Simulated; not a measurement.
Atom: sulfur atom, S, charge 0, multiplicity 3.

Property: electron affinity (to the doublet state of charge -1; a negative value means that the extra electron is unbound and the number depends on the basis; each state is the SCF solution reached for its spin), in eV. Correlated levels leave the core frozen unless marked. UHF or UKS for open shells. No spin-orbit coupling. No relativistic terms. Anions need diffuse functions: aug- sets have them; def2-D sets add few. CBS(X,Y): correlation extrapolated as X^-3; Hartree-Fock from the larger set.

CCSD(T)/CBS(aug-cc-pV(T+d)Z,aug-cc-pV(Q+d)Z) gives 2.10 eV.

Question: Another calculation gave 2.17 eV. Which level was it?
A) PBE/def2-TZVPD
B) BHLYP/def2-TZVPD
C) SVWN5/def2-TZVPD

Answer: A, PBE/def2-TZVPD. The others give 1.95 (BHLYP), 2.40 (SVWN5) eV.
